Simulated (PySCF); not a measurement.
Species: C3H7P.
Bonds: C1–C2 (double), C2–P3, P3–C4. Hydrogens: H5, H6 on C1; H7 on C2; H8 on P3; H9, H10, H11 on C4.

Level: CAM-B3LYP/def2-SVPD in PySCF, non-relativistic, on one gas-phase PBE0-D3(BJ)/def2-SVP geometry that isn't relaxed in the solvent. The solvent is an IEF-PCM continuum (Bondi radii, 1.10 Å for H, scaled by 1.2), and excitations are vertical TDDFT with non-equilibrium linear response and a frozen core. Specific hydrogen bonds and non-electrostatic terms are outside this model.

Gas-phase singlets (H = HOMO, L = LUMO):

```json
{"state": "S1", "E (eV)": "5.672", "λ (nm)": "219", "f": "0.209", "leading configurations": "H→L 94%"}
{"state": "S2", "E (eV)": "6.249", "λ (nm)": "198", "f": "0.037", "leading configurations": "H→L+1 86%"}
{"state": "S3", "E (eV)": "6.595", "λ (nm)": "188", "f": "0.008", "leading configurations": "H→L+2 73%, H→L+4 12%"}
{"state": "S4", "E (eV)": "7.078", "λ (nm)": "175", "f": "0.036", "leading configurations": "H→L+4 52%, H→L+5 14%"}
{"state": "S5", "E (eV)": "7.243", "λ (nm)": "171", "f": "0.050", "leading configurations": "H→L+3 70%, H→L+5 10%"}
```

Q: What are the lowest 5 singlets in chloroform (ε = 4.711)?

A: 
| state | E (eV) | λ (nm) | f | leading configurations | change by rank (eV) |
| --- | --- | --- | --- | --- | --- |
| S1 | 5.637 | 220 | 0.297 | H→L 95% | -0.035 |
| S2 | 6.308 | 197 | 0.059 | H→L+1 84%, H→L+4 10% | +0.059 |
| S3 | 6.624 | 187 | 0.018 | H→L+2 75% | +0.029 |
| S4 | 7.107 | 174 | 0.108 | H-1→L 32%, H→L+4 20%, H→L+5 16% | +0.029 |
| S5 | 7.192 | 172 | 0.096 | H-1→L 35%, H→L+4 24%, H-2→L 14% | -0.051 |

Q: Give the list for acetone (ε = 20.49), n² = 1.85.

A: 
| state | E (eV) | λ (nm) | f | leading configurations | change by rank (eV) |
| --- | --- | --- | --- | --- | --- |
| S1 | 5.681 | 218 | 0.288 | H→L 95% | +0.009 |
| S2 | 6.366 | 195 | 0.056 | H→L+1 84%, H→L+4 8% | +0.117 |
| S3 | 6.654 | 186 | 0.019 | H→L+2 76%, H→L+3 11% | +0.059 |
| S4 | 7.122 | 174 | 0.132 | H-1→L 46%, H-2→L 12%, H→L+5 12% | +0.044 |
| S5 | 7.214 | 172 | 0.059 | H→L+3 22%, H-1→L 20%, H→L+4 17% | -0.029 |

Q: How do the frontier levels move from gas to acetone?

A: 
```json
{"orbital": "LUMO+2", "gas (eV)": "1.82", "solvent (eV)": "1.92", "change (eV)": "+0.10"}
{"orbital": "LUMO+1", "gas (eV)": "1.41", "solvent (eV)": "1.57", "change (eV)": "+0.16"}
{"orbital": "LUMO", "gas (eV)": "0.80", "solvent (eV)": "0.87", "change (eV)": "+0.07"}
{"orbital": "HOMO", "gas (eV)": "-7.86", "solvent (eV)": "-7.90", "change (eV)": "-0.04"}
{"orbital": "HOMO-1", "gas (eV)": "-9.67", "solvent (eV)": "-9.62", "change (eV)": "+0.05"}
{"orbital": "HOMO-2", "gas (eV)": "-10.90", "solvent (eV)": "-10.77", "change (eV)": "+0.13"}
{"orbital": "HOMO-3", "gas (eV)": "-11.36", "solvent (eV)": "-11.23", "change (eV)": "+0.13"}
```

The HOMO–LUMO gap goes from 8.66 to 8.76 eV.

Conformer computed: `[CH2:1]=[CH:2][PH:3][CH3:4]`: C1–C2–P3–C4 118°.

Run times: 3 timed runs behind this (TDDFT CAM-B3LYP/def2-SVPD; inputs of 11 atoms) took 10 to 15 s of wall time each, on one thread of Arm Neoverse V1. The hosts were shared with other jobs.
